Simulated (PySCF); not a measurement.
**Indirect couplings**

Molfile (atoms numbered from 1):
```
C3H3F3
     RDKit          3D

  9  8  0  0  0  0  0  0  0  0999 V2000
    1.2074    1.5464   -0.6544 F   0  0  0  0  0  0  0  0  0  0  0  0
    1.3483    0.3856   -0.0262 C   0  0  0  0  0  0  0  0  0  0  0  0
    0.3201   -0.4093    0.2508 C   0  0  0  0  0  0  0  0  0  0  0  0
   -1.0900   -0.0906   -0.1026 C   0  0  0  0  0  0  0  0  0  0  0  0
   -1.8523   -0.0662    1.0169 F   0  0  0  0  0  0  0  0  0  0  0  0
   -1.5959   -1.0558   -0.9068 F   0  0  0  0  0  0  0  0  0  0  0  0
    2.3891    0.1676    0.2300 H   0  0  0  0  0  0  0  0  0  0  0  0
    0.5045   -1.3529    0.7690 H   0  0  0  0  0  0  0  0  0  0  0  0
   -1.1901    0.8794   -0.6161 H   0  0  0  0  0  0  0  0  0  0  0  0
  1  2  1  0
  2  3  2  0
  3  4  1  0
  4  5  1  0
  4  6  1  0
  2  7  1  0
  3  8  1  0
  4  9  1  0
M  END
```

Couplings: B3LYP/pcJ-1 in PySCF, geometry PBE0-D3(BJ)/def2-SVP; gas phase, one conformer, non-relativistic. Couplings are averaged over pairs made equivalent by symmetry, fast rotation or ring inversion, so a value needn't be that of the named pair in this geometry, while other rotamers aren't included; one pair stands for each set, and the list holds those of at least 1.5 Hz over up to four bonds. One-bond C–F couplings come out tens of Hz too large with common functionals.

Isotopes: ¹⁹F, ¹³C, ¹H.

| pair | bonds | J (Hz) |
| --- | --- | --- |
| F1, C2 | 1 | ? |
| C2, C3 | 1 | 95.5 |
| C2, H7 | 1 | ? |
| C3, C4 | 1 | ? |
| C3, H8 | 1 | 175.5 |
| C4, F5 | 1 | -292.5 |
| C4, H9 | 1 | 189.8 |
| F1, C3 | 2 | -2.7 |
| F1, H7 | 2 | 87.8 |
| C2, H8 | 2 | ? |
| C3, F5 | 2 | 29.7 |
| C3, H7 | 2 | 13.5 |
| C3, H9 | 2 | 6.9 |
| C4, H8 | 2 | -4.0 |
| F5, F6 | 2 | ? |
| F5, H9 | 2 | 61.9 |
| F1, C4 | 3 | ? |
| F1, H8 | 3 | 32.8 |
| C2, F5 | 3 | ? |
| C2, H9 | 3 | 2.3 |
| C4, H7 | 3 | 8.9 |
| F5, H8 | 3 | 7.6 |
| H7, H8 | 3 | 6.1 |
| H8, H9 | 3 | ? |
| F1, F5 | 4 | -5.3 |

Estimate the withheld couplings, with signs.

Results:


- ¹J(F1,C2) = -350.2 Hz (bond length 1.327 Å)
- ¹J(C2,H7) = 210.4 Hz (bond length 1.094 Å, sp2 carbon)
- ¹J(C3,C4) = 64.0 Hz (bond length 1.488 Å)
- ²J(C2,H8) = 10.1 Hz (angle at C3 119°)
- ²J(F5,F6) = 299.9 Hz (angle at C4 107°)
- ³J(F1,C4) = 14.0 Hz (dihedral angle 0°)
- ³J(C2,F5) = 10.6 Hz (dihedral angle 121°)
- ³J(H8,H9) = 9.3 Hz (dihedral angle 180°)

The B3LYP/pcJ-1 indirect spin-spin coupling run behind this (9 atoms in its input) took 53 s of wall time on one thread of Arm Neoverse N1, with a peak memory of 0.78 GiB. The host was shared with other jobs.
